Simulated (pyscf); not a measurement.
Two of the elementary routes open to F–C•(F)–F (SMILES F[C](F)F) + HCl (SMILES Cl) in the gas phase (doublet surface):
A. F–C(F)(F)–Cl (SMILES FC(F)(F)Cl) + H• (SMILES [H]) (Cl–H broken; C–Cl formed)
B. HF (SMILES F) + F–C•(F)–Cl (SMILES F[C](F)Cl) (C–F, Cl–H broken; F–H, C–Cl formed)

Structures and frequencies: ωB97X-D3(BJ)/def2-SVP in PySCF.

Rank the routes by free-energy barrier at 600 K, lowest first, for ωB97M-D3(BJ)/def2-TZVP energies (ideal gas, 1 atm, RRHO with modes under 100 cm⁻¹ raised to 100, one conformer, R ln 2 for chiral ones without a mode under 150 cm⁻¹).

A (192.7 kJ/mol), B (252.4 kJ/mol)

Route A is the fastest of these, ahead of the next by 59.7 kJ/mol. Of the two, B has the more stable products (ΔG = +15.7 kJ/mol), though its barrier is 59.7 kJ/mol higher. At 1200 K A is still the fastest. Only these routes are compared: hydrogen abstraction to CHF₃ + Cl•, which is much easier and the main reaction of this pair, is not among them; each barrier is that of the saddle found, and lower ones may exist.
